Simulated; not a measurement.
# C3H4S2: ranking of conformers, by script

Aim: a ranking of conformers, for C3H4S2, run from a script. SMILES: C#CSCS.

Computed with an electronic-structure code through its Python package. Level of theory: MP2/cc-pVDZ.

### 1 The structure

The script builds its own geometries from the SMILES C#CSCS.

No structure file is read: the coordinates are typed or built in the script.

### 2 The script

Contents of conformers_c3h4s2.py:

```python
"""Conformer energies of C3H4S2."""

import dft as az
from rdkit import Chem
from rdkit.Chem import AllChem

BASIS_SET = "cc-pVDZ"
METHOD = "mp2"


def main() -> None:
    rd = Chem.AddHs(Chem.MolFromSmiles("C#CSCS"))
    ids = list(AllChem.EmbedMultipleConfs(rd, numConfs=20, randomSeed=571, pruneRmsThresh=0.4))
    field = [energy for _, energy in AllChem.MMFFOptimizeMoleculeConfs(rd)]
    distinct = {round(e, 2): i for i, e in zip(ids, field)}
    chosen = sorted(distinct.items())[:3]
    found = []
    for force_field, index in chosen:
        mol = az.Crystal.molecule()
        for atom, xyz in zip(rd.GetAtoms(), rd.GetConformer(index).GetPositions()):
            mol = mol.atom(atom.GetSymbol(), xyz.round(5).tolist())
        calc = mol.calculation().basis(gaussian=BASIS_SET).correlation(METHOD)
        found.append(calc.run().report["free_energy_ev"])
    print("conformer   MMFF (kcal/mol)   this level (kJ/mol)")
    for (force_field, index), e in zip(chosen, found):
        print(f"{index:9d} {force_field - chosen[0][0]:17.2f} {96.485332 * (e - min(found)):17.3f}")


if __name__ == "__main__":
    main()
```

### 3 Running it

Command:

```console
$ python conformers_c3h4s2.py
```

Output:

```text
conformer   MMFF (kcal/mol)   this level (kJ/mol)
        2              0.00             0.000
        1              0.53            11.478
        3              1.35             3.745
```

Wall time 9.5 s (1 thread of Arm Neoverse N1, shared host); peak memory 0.29 GiB.

### 4 The engine's runs

The 3 runs, in the order started:

| run | energy from run 1 (eV) | iterations in all | CPU time (s) |
| --- | --- | --- | --- |
| 1 | 0.0000 | 14 | 3 |
| 2 | 0.1190 | 11 | 2.8 |
| 3 | 0.0388 | 12 | 2.9 |

### 5 Outcome

```
        quantity     value
   runs compared         3
          lowest     run 1
next above it by  0.039 eV
```

What this shows: The structures are force-field minima, not relaxed at this level. Of those tried, run 1 is lowest; run 3 lies 0.039 eV above it. The conformers keep their force-field geometries.
